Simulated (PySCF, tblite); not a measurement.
# C2HF: changes of charge, part 3 of 3

tblite 0.8.0 and PySCF 2.14.0. Atoms count from 0. The steps go on from the part before.

## (27) Changes of charge: MP2/ma-def2-TZVP

This step combines the energies above: geometries from PBE0-D3(BJ)/ma-def2-SVP, zero-point and thermal terms from PBE0-D3(BJ)/ma-def2-SVP.

What the job is given:

```
{"job": {"kind": "rx", "dirs": [1, -1], "geom": {"xc": "PBE0", "basis": "ma-def2-SVP", "d3": "d3bj", "grid": 1}, "hess": 1, "level": {"xc": "MP2", "basis": "ma-def2-TZVP"}}, "charge": 0, "multiplicity": 1}
C     -0.620262     0.032477    -0.049463
C      0.535336    -0.023764    -0.382613
F      1.754740    -0.082292    -0.735012
H     -1.649988     0.081693     0.248989
```

Output (the driver's rows laid out field by field):

```text
ionisation and electron attachment, MP2/ma-def2-TZVP // PBE0-D3(BJ)/ma-def2-SVP

row 1
  change                  oxidation
  charge                  1
  multiplicity            2
  vertical_ev             11.4636
  vertical_s2             0.756
  formula                 C2HF
  smiles                  [CH]=C=[F+]
  kept                    yes
  pieces                  1
  point_group             Cinfv
  adiabatic_electronic_ev 11.286
  adiabatic_ev            11.2708
  free_energy_ev          11.2518
  s2                      0.761
  bonds_moved             1 2 1.271 1.212; 0 1 1.204 1.249; 0 3 1.073 1.091
  spin_on                 0 C 0.697; 1 C 0.286
  charge_moved            0 C 0.386; 1 C 0.359; 2 F 0.151; 3 H 0.104
  vertical_back_ev        11.0461
  relaxation_parent_ev    0.2399
  relaxation_ion_ev       0.1776
  reorganisation_ev       0.4175

row 2
  change                  reduction
  charge                  -1
  multiplicity            2
  vertical_ev             -1.0362
  vertical_s2             0.751
```

Wall time 15 s (1 thread of Arm Neoverse V1, shared host); peak memory 0.48 GiB.

Energy taken up on oxidation, or given off on reduction (eV; adiabatic with zero-point energy):

| change | product | vertical | adiabatic | free energy | reorganisation | ⟨S²⟩ |
| --- | --- | --- | --- | --- | --- | --- |
| oxidation (multiplicity 2) | [CH]=C=[F+] | 11.46 | 11.27 | 11.25 | 0.42 | 0.76 |
| reduction (multiplicity 2) | – | -1.04 | – | – | – | – |

On oxidation to multiplicity 2 charge changes most on C0 (+0.39 e), C1 (+0.36 e), F2 (+0.15 e); the spin sits on C0 (0.70), C1 (0.29); the bond C1–F2 goes from 1.271 to 1.212 Å.

## (28) Single point (C₂HF): HF/ma-def2-TZVP

Geometry: PBE0-D3(BJ)/ma-def2-SVP.

What the job is given:

```
{"job": {"kind": "sp", "xc": "HF", "basis": "ma-def2-TZVP", "grid": 2}, "charge": 0, "multiplicity": 1}
C     -0.620262     0.032477    -0.049463
C      0.535336    -0.023764    -0.382613
F      1.754740    -0.082292    -0.735012
H     -1.649988     0.081693     0.248989
```

Output:

```text
final grid: 39392 points
cycle   1  E = -175.6714703811  dE =  5.585e-01  |g| = 4.531e-01  |ddm| = 1.960e+00
cycle   2  E = -175.7090542439  dE = -3.758e-02  |g| = 2.312e-01  |ddm| = 4.725e-01
cycle   3  E = -175.7193138668  dE = -1.026e-02  |g| = 5.775e-02  |ddm| = 2.096e-01
cycle   4  E = -175.7203134273  dE = -9.996e-04  |g| = 1.721e-02  |ddm| = 6.562e-02
cycle   5  E = -175.7203950600  dE = -8.163e-05  |g| = 5.208e-03  |ddm| = 1.789e-02
cycle   6  E = -175.7204020578  dE = -6.998e-06  |g| = 1.959e-03  |ddm| = 4.765e-03
cycle   7  E = -175.7204034426  dE = -1.385e-06  |g| = 4.213e-04  |ddm| = 2.554e-03
cycle   8  E = -175.7204035206  dE = -7.795e-08  |g| = 8.150e-05  |ddm| = 6.726e-04
cycle   9  E = -175.7204035237  dE = -3.121e-09  |g| = 1.821e-05  |ddm| = 1.678e-04
converged SCF energy = -175.7204035237
```

Run time: 0.35 s. Hardware: 1 thread of Arm Neoverse V1, shared host; peak memory 0.33 GiB.

## (29) Single point (C₂HF+ (doublet)): HF/ma-def2-TZVP

Geometry: PBE0-D3(BJ)/ma-def2-SVP, that of another charge or spin state.

What the job is given:

```
{"job": {"kind": "sp", "xc": "HF", "basis": "ma-def2-TZVP", "grid": 2}, "charge": 1, "multiplicity": 2}
C     -0.620262     0.032477    -0.049463
C      0.535336    -0.023764    -0.382613
F      1.754740    -0.082292    -0.735012
H     -1.649988     0.081693     0.248989
```

Output:

```text
final grid: 39392 points
cycle   1  E = -175.3510318779  dE = -4.598e-02  |g| = 9.187e-02  |ddm| = 2.784e-01
cycle   2  E = -175.3540931295  dE = -3.061e-03  |g| = 4.537e-02  |ddm| = 1.595e-01
cycle   3  E = -175.3547601855  dE = -6.671e-04  |g| = 1.171e-02  |ddm| = 3.145e-02
cycle   4  E = -175.3548430157  dE = -8.283e-05  |g| = 4.438e-03  |ddm| = 1.012e-02
cycle   5  E = -175.3548751518  dE = -3.214e-05  |g| = 2.079e-03  |ddm| = 7.821e-03
cycle   6  E = -175.3548877021  dE = -1.255e-05  |g| = 1.033e-03  |ddm| = 6.121e-03
cycle   7  E = -175.3548912423  dE = -3.540e-06  |g| = 7.844e-04  |ddm| = 2.404e-03
cycle   8  E = -175.3548936102  dE = -2.368e-06  |g| = 6.443e-04  |ddm| = 1.739e-03
cycle   9  E = -175.3548967456  dE = -3.135e-06  |g| = 4.363e-04  |ddm| = 2.899e-03
cycle  10  E = -175.3548987349  dE = -1.989e-06  |g| = 2.076e-04  |ddm| = 3.337e-03
cycle  11  E = -175.3548990879  dE = -3.530e-07  |g| = 7.724e-05  |ddm| = 1.662e-03
cycle  12  E = -175.3548991143  dE = -2.639e-08  |g| = 3.171e-05  |ddm| = 4.389e-04
cycle  13  E = -175.3548991174  dE = -3.042e-09  |g| = 1.333e-05  |ddm| = 1.097e-04
converged SCF energy = -175.3548991174
```

Run time: 0.59 s. Hardware: 1 thread of Arm Neoverse V1, shared host; peak memory 0.33 GiB.

## (30) Single point (C₂HF): HF/ma-def2-TZVP

Geometry: PBE0-D3(BJ)/ma-def2-SVP, that of another charge or spin state.

What the job is given:

```
{"job": {"kind": "sp", "xc": "HF", "basis": "ma-def2-TZVP", "grid": 2}, "charge": 0, "multiplicity": 1}
C     -0.605856     0.015676    -0.017517
C      0.567967    -0.006648    -0.443629
F      1.707458    -0.028098    -0.856419
H     -1.630988     0.034981     0.355690
```

Output:

```text
final grid: 39392 points
cycle   1  E = -175.6575713197  dE =  6.143e-01  |g| = 4.580e-01  |ddm| = 1.949e+00
cycle   2  E = -175.6944863949  dE = -3.692e-02  |g| = 2.467e-01  |ddm| = 5.305e-01
cycle   3  E = -175.7065988612  dE = -1.211e-02  |g| = 6.253e-02  |ddm| = 2.392e-01
cycle   4  E = -175.7077525420  dE = -1.154e-03  |g| = 2.028e-02  |ddm| = 6.618e-02
cycle   5  E = -175.7078568902  dE = -1.043e-04  |g| = 5.536e-03  |ddm| = 1.885e-02
cycle   6  E = -175.7078641434  dE = -7.253e-06  |g| = 1.841e-03  |ddm| = 4.995e-03
cycle   7  E = -175.7078654149  dE = -1.271e-06  |g| = 4.402e-04  |ddm| = 2.737e-03
cycle   8  E = -175.7078654938  dE = -7.890e-08  |g| = 7.601e-05  |ddm| = 6.522e-04
cycle   9  E = -175.7078654962  dE = -2.381e-09  |g| = 1.191e-05  |ddm| = 1.423e-04
converged SCF energy = -175.7078654962
```

Run time: 0.36 s. Hardware: 1 thread of Arm Neoverse V1, shared host; peak memory 0.33 GiB.

## (31) Single point (C₂HF+ (doublet), [CH]=C=[F+]): HF/ma-def2-TZVP

Geometry: PBE0-D3(BJ)/ma-def2-SVP.

What the job is given:

```
{"job": {"kind": "sp", "xc": "HF", "basis": "ma-def2-TZVP", "grid": 2}, "charge": 1, "multiplicity": 2}
C     -0.605856     0.015676    -0.017517
C      0.567967    -0.006648    -0.443629
F      1.707458    -0.028098    -0.856419
H     -1.630988     0.034981     0.355690
```

Output:

```text
final grid: 39392 points
cycle   1  E = -175.3558394527  dE = -4.484e-02  |g| = 8.920e-02  |ddm| = 2.549e-01
cycle   2  E = -175.3587665541  dE = -2.927e-03  |g| = 4.106e-02  |ddm| = 1.472e-01
cycle   3  E = -175.3593306917  dE = -5.641e-04  |g| = 1.146e-02  |ddm| = 2.832e-02
cycle   4  E = -175.3594083582  dE = -7.767e-05  |g| = 4.471e-03  |ddm| = 8.982e-03
cycle   5  E = -175.3594461577  dE = -3.780e-05  |g| = 2.549e-03  |ddm| = 7.396e-03
cycle   6  E = -175.3594733596  dE = -2.720e-05  |g| = 1.761e-03  |ddm| = 7.507e-03
cycle   7  E = -175.3594884720  dE = -1.511e-05  |g| = 1.505e-03  |ddm| = 4.876e-03
cycle   8  E = -175.3595021995  dE = -1.373e-05  |g| = 1.281e-03  |ddm| = 5.014e-03
cycle   9  E = -175.3595242852  dE = -2.209e-05  |g| = 8.286e-04  |ddm| = 1.091e-02
cycle  10  E = -175.3595345193  dE = -1.023e-05  |g| = 4.550e-04  |ddm| = 9.312e-03
cycle  11  E = -175.3595367751  dE = -2.256e-06  |g| = 2.177e-04  |ddm| = 4.405e-03
cycle  12  E = -175.3595371433  dE = -3.682e-07  |g| = 8.806e-05  |ddm| = 1.780e-03
cycle  13  E = -175.3595371766  dE = -3.332e-08  |g| = 3.364e-05  |ddm| = 4.874e-04
cycle  14  E = -175.3595371788  dE = -2.138e-09  |g| = 1.447e-05  |ddm| = 7.555e-05
converged SCF energy = -175.3595371788
```

Wall time 0.63 s (1 thread of Arm Neoverse V1, shared host); peak memory 0.33 GiB.

## (32) Single point (C₂HF− (doublet)): HF/ma-def2-TZVP

Geometry: PBE0-D3(BJ)/ma-def2-SVP, that of another charge or spin state.

What the job is given:

```
{"job": {"kind": "sp", "xc": "HF", "basis": "ma-def2-TZVP", "grid": 2}, "charge": -1, "multiplicity": 2}
C     -0.620262     0.032477    -0.049463
C      0.535336    -0.023764    -0.382613
F      1.754740    -0.082292    -0.735012
H     -1.649988     0.081693     0.248989
```

Output:

```text
final grid: 39392 points
cycle   1  E = -175.6732440620  dE = -2.880e-04  |g| = 6.239e-03  |ddm| = 8.971e-02
cycle   2  E = -175.6732808385  dE = -3.678e-05  |g| = 2.149e-03  |ddm| = 3.066e+00
cycle   3  E = -175.6732877881  dE = -6.950e-06  |g| = 1.049e-03  |ddm| = 2.327e+00
cycle   4  E = -175.6732907471  dE = -2.959e-06  |g| = 4.876e-04  |ddm| = 3.022e+00
cycle   5  E = -175.6732911893  dE = -4.422e-07  |g| = 2.004e-04  |ddm| = 1.306e+00
cycle   6  E = -175.6732914434  dE = -2.541e-07  |g| = 1.165e-04  |ddm| = 1.447e+00
cycle   7  E = -175.6732915596  dE = -1.162e-07  |g| = 9.938e-05  |ddm| = 7.897e-01
cycle   8  E = -175.6732916629  dE = -1.033e-07  |g| = 8.323e-05  |ddm| = 8.276e-01
cycle   9  E = -175.6732918153  dE = -1.524e-07  |g| = 5.631e-05  |ddm| = 1.685e+00
cycle  10  E = -175.6732919013  dE = -8.594e-08  |g| = 2.365e-05  |ddm| = 2.014e+00
cycle  11  E = -175.6732919100  dE = -8.669e-09  |g| = 8.241e-06  |ddm| = 9.009e-01
converged SCF energy = -175.6732919100
```

It took 0.55 s on 1 thread of Arm Neoverse V1, shared host; peak memory 0.33 GiB.

## (33) Changes of charge: HF/ma-def2-TZVP

This step combines the energies above: geometries from PBE0-D3(BJ)/ma-def2-SVP, zero-point and thermal terms from PBE0-D3(BJ)/ma-def2-SVP.

What the job is given:

```
{"job": {"kind": "rx", "dirs": [1, -1], "geom": {"xc": "PBE0", "basis": "ma-def2-SVP", "d3": "d3bj", "grid": 1}, "hess": 1, "level": {"xc": "HF", "basis": "ma-def2-TZVP"}}, "charge": 0, "multiplicity": 1}
C     -0.620262     0.032477    -0.049463
C      0.535336    -0.023764    -0.382613
F      1.754740    -0.082292    -0.735012
H     -1.649988     0.081693     0.248989
```

Output (the driver's rows laid out field by field):

```text
ionisation and electron attachment, HF/ma-def2-TZVP // PBE0-D3(BJ)/ma-def2-SVP

row 1
  change                  oxidation
  charge                  1
  multiplicity            2
  vertical_ev             9.9459
  vertical_s2             0.756
  formula                 C2HF
  smiles                  [CH]=C=[F+]
  kept                    yes
  pieces                  1
  point_group             Cinfv
  adiabatic_electronic_ev 9.8197
  adiabatic_ev            9.8045
  free_energy_ev          9.7856
  s2                      0.761
  bonds_moved             1 2 1.271 1.212; 0 1 1.204 1.249; 0 3 1.073 1.091
  spin_on                 0 C 0.697; 1 C 0.286
  charge_moved            0 C 0.386; 1 C 0.359; 2 F 0.151; 3 H 0.104
  vertical_back_ev        9.4785
  relaxation_parent_ev    0.3412
  relaxation_ion_ev       0.1262
  reorganisation_ev       0.4674

row 2
  change                  reduction
  charge                  -1
  multiplicity            2
  vertical_ev             -1.282
  vertical_s2             0.751
```

Run time: 2.7 s. Hardware: 1 thread of Arm Neoverse V1, shared host; peak memory 0.33 GiB.

Energy taken up on oxidation, or given off on reduction (eV; adiabatic with zero-point energy):

| change | product | vertical | adiabatic | free energy | reorganisation | ⟨S²⟩ |
| --- | --- | --- | --- | --- | --- | --- |
| oxidation (multiplicity 2) | [CH]=C=[F+] | 9.95 | 9.80 | 9.79 | 0.47 | 0.76 |
| reduction (multiplicity 2) | – | -1.28 | – | – | – | – |

On oxidation to multiplicity 2 charge changes most on C0 (+0.39 e), C1 (+0.36 e), F2 (+0.15 e); the spin sits on C0 (0.70), C1 (0.29); the bond C1–F2 goes from 1.271 to 1.212 Å.

## (34) Outcome

What follows sums up all 3 parts.

| quantity | value |
| --- | --- |
| strongest single infrared mode (GFN2-xTB) | 2377 cm⁻¹, 161 km/mol |
| zero-point energy (GFN2-xTB) | 12.4 kcal/mol |
| point group | Cinfv |
| rotational constants (main isotopes) | 9.71, 9.71 GHz |
| ionisation energy (M06-2X/ma-def2-TZVP) | vertical 11.31 eV, adiabatic 11.15 eV |
| electron affinity (M06-2X/ma-def2-TZVP) | vertical -0.94 eV (unbound: the value hangs on the basis) |
| ionisation energy (CCSD(T)/ma-def2-TZVP) | vertical 11.27 eV, adiabatic 11.09 eV |
| electron affinity (CCSD(T)/ma-def2-TZVP) | vertical -1.01 eV (unbound: the value hangs on the basis) |
| ionisation energy (MP2/ma-def2-TZVP) | vertical 11.46 eV, adiabatic 11.27 eV |
| electron affinity (MP2/ma-def2-TZVP) | vertical -1.04 eV (unbound: the value hangs on the basis) |
| ionisation energy (HF/ma-def2-TZVP) | vertical 9.95 eV, adiabatic 9.80 eV |
| electron affinity (HF/ma-def2-TZVP) | vertical -1.28 eV (unbound: the value hangs on the basis) |

**Reading.** All 7 modes are real, so the xTB geometry is a minimum. The strongest single mode, at 2377 cm⁻¹, moves mainly C1. Unscaled tight-binding wavenumbers are off by several per cent, some by more. Its intensities can rank the bands wrongly. Relaxing lowered the energy by 0.027 eV in 7 steps; the close pair that moved most is C0–H3, from 1.046 to 1.073 Å (PBE0/ma-def2-SVP). At M06-2X/ma-def2-TZVP, relaxation with the zero-point term after oxidation moves the energy taken up from 11.31 eV (vertical) to 11.15 eV (adiabatic, with zero-point energy).
